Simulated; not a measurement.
Start from `C#CCCS` and change one atom or group to get `C#CCCN`.

PBE0-D4/def2-TZVP geometries, multiplicity 1. Each molecule was computed in one conformer, which needn't be the lowest.

```json
{"property": "size of the dipole moment (B3LYP/def2-TZVPP) / D", "`C#CCCS`": "1.43"}
{"property": "LUMO energy (PBE0/def2-TZVPP) / eV", "`C#CCCS`": "0.45"}
{"property": "HOMO energy (PBE0/def2-TZVPP) / eV", "`C#CCCS`": "-6.84"}
{"property": "HOMO energy (PBE/def2-TZVPP) / eV", "`C#CCCS`": "-5.60"}
{"property": "LUMO energy (ωB97M-V/def2-TZVPP) / eV", "`C#CCCS`": "2.22"}
{"property": "LUMO energy (PBE/def2-TZVPP) / eV", "`C#CCCS`": "-0.50"}
```

Question: What does the change do to each property? (An estimate is asked.)

Answer: the program gave:
| property | `C#CCCN` | shift |
| --- | --- | --- |
| size of the dipole moment (B3LYP/def2-TZVPP) / D | 1.47 | 0.04 |
| LUMO energy (PBE0/def2-TZVPP) / eV | 0.93 | 0.48 |
| HOMO energy (PBE0/def2-TZVPP) / eV | -7.10 | -0.26 |
| HOMO energy (PBE/def2-TZVPP) / eV | -5.60 | 0.00 |
| LUMO energy (ωB97M-V/def2-TZVPP) / eV | 2.35 | 0.13 |
| LUMO energy (PBE/def2-TZVPP) / eV | 0.06 | 0.56 |

With PBE0 the HOMO falls by 0.26 eV and the LUMO rises by 0.48 eV, so the gap widens by about 0.74 eV. PBE moves the HOMO by 0.00 eV and ωB97M-V by -0.42 eV. Dipoles are sizes alone; their direction can turn.

B3LYP here is the variant with VWN-RPA as its local correlation; programs differ in this.

Positive LUMOs are unbound, so they and the gaps depend on the basis.

Wall times of runs on species here (11 to 12 atoms): PBE0-D4/def2-TZVPP single point (2 runs), 2.5 to 3.8 s each; B97M-V/def2-TZVPP single point, 8.5 s; wB97M-V/def2-TZVPP single point (2 runs), 10 to 15 s each; PBE0-D4/def2-TZVP relaxation (2 runs), 28 s each; PBE0-D4/def2-TZVP vibrational analysis, 2.4 min. They ran on 4 threads of Arm Neoverse N1 (where recorded). Some hosts were shared, so the times are rough. The program was a development build.
